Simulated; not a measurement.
Breaking the Cl1–O2 bond in ClO (multiplicity 2 held). Energies count from the point at 1.580 Å.


Signs of static correlation in cc-pV(D+d)Z, from runs.

```json
[
 {"R (Å)": "1.264", "T1 of restricted CCSD": "0.014", "⟨S²⟩ of UHF": "0.765", "largest double amplitude of restricted CCSD": "0.045"},
 {"R (Å)": "1.422", "T1 of restricted CCSD": "0.032", "⟨S²⟩ of UHF": "0.764", "largest double amplitude of restricted CCSD": "0.050"},
 {"R (Å)": "1.580", "T1 of restricted CCSD": "0.040", "⟨S²⟩ of UHF": "0.763", "largest double amplitude of restricted CCSD": "0.075"},
 {"R (Å)": "1.738", "T1 of restricted CCSD": "0.038", "⟨S²⟩ of UHF": "0.832", "largest double amplitude of restricted CCSD": "0.122"},
 {"R (Å)": "1.896", "T1 of restricted CCSD": "0.034", "⟨S²⟩ of UHF": "___", "largest double amplitude of restricted CCSD": "0.177"},
 {"R (Å)": "2.133", "T1 of restricted CCSD": "0.038", "⟨S²⟩ of UHF": "1.537", "largest double amplitude of restricted CCSD": "___"},
 {"R (Å)": "2.370", "T1 of restricted CCSD": "0.077", "⟨S²⟩ of UHF": "1.665", "largest double amplitude of restricted CCSD": "0.323"},
 {"R (Å)": "2.765", "T1 of restricted CCSD": "0.195", "⟨S²⟩ of UHF": "1.742", "largest double amplitude of restricted CCSD": "0.162"},
 {"R (Å)": "3.159", "T1 of restricted CCSD": "0.247", "⟨S²⟩ of UHF": "1.761", "largest double amplitude of restricted CCSD": "0.097"},
 {"R (Å)": "3.633", "T1 of restricted CCSD": "0.269", "⟨S²⟩ of UHF": "1.761", "largest double amplitude of restricted CCSD": "0.104"},
 {"R (Å)": "4.265", "T1 of restricted CCSD": "0.278", "⟨S²⟩ of UHF": "1.761", "largest double amplitude of restricted CCSD": "0.107"},
 {"R (Å)": "5.055", "T1 of restricted CCSD": "0.281", "⟨S²⟩ of UHF": "1.761", "largest double amplitude of restricted CCSD": "0.108"},
 {"R (Å)": "6.319", "T1 of restricted CCSD": "0.281", "⟨S²⟩ of UHF": "1.761", "largest double amplitude of restricted CCSD": "0.108"}
]
```

### Question
Complete the blanks.

### Answer

- 1.896, ⟨S²⟩ of UHF: 1.210
- 2.133, largest double amplitude of restricted CCSD: 0.265

Doubts at one or more of the structures used: a restricted determinant that unrestricted orbitals would lower (RO-CCSD(T)/cc-pV(D+d)Z); other coupled-cluster roots lie near (RO-CCSD(T)/cc-pV(D+d)Z); T1 above 0.05 (RO-CCSD(T)/cc-pV(D+d)Z, U-CCSD(T)/cc-pV(D+d)Z); a spin-contaminated determinant (U-CCSD(T)/cc-pV(D+d)Z).
